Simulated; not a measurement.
Which isomer of C2H7Si gives these data?

These gas-phase data were calculated for one isomer of C2H7Si at PBE0-D3(BJ)/def2-SVP (harmonic, unscaled wavenumbers; equilibrium rotational constants with average atomic masses):

- rotational constants: 18.8, 5.912, 4.881 GHz
- all wavenumbers above 1500 cm⁻¹: 3170, 3169, 3146, 3146, 3047, 3047, 2180

Candidates:

(1) `C[SiH]C`, a doublet
(2) `[CH2][SiH2]C`, a doublet
(3) `CC[SiH2]`, a doublet

Q: Assign the data to one candidate and say why.

A: Candidate (1). 1 mode lies between 2000 and 2380 cm⁻¹, one for each Si–H bond, while (2) has 2, (3) has 2.

The same quantities for all candidates:

```
     rotational constants (GHz)               wavenumbers above 1500 cm⁻¹  E above the lowest, PBE0-D3(BJ)/def2-SVP (kcal/mol)
(1)          18.8, 5.912, 4.881  3170, 3169, 3146, 3146, 3047, 3047, 2180                                                  0.0
(2)         17.68, 6.208, 5.024  3256, 3169, 3166, 3149, 3060, 2206, 2179                                                 12.9
(3)         26.63, 4.957, 4.499  3145, 3142, 3106, 3051, 3045, 2212, 2188                                                 10.0
```

Harmonic stretches to hydrogen usually lie a few per cent above observed fundamentals. Each candidate is one conformer. Open shells are spin-unrestricted. Programs: an electronic-structure code.

Time and hardware: 7 timed runs behind this (inputs of 10 atoms) took 29 s to 3.1 min of wall time each (median 2.7 min), on 2 threads of Intel Xeon at 2.5 GHz (Skylake/Cascade Lake). Launch command: `dft run input.yaml --threads 2 --pin off --max-ram 4350MiB --events-out events.jsonl --progress --plain --runs-dir runs`. The hosts were shared, so the times are rough. The program was a development build.
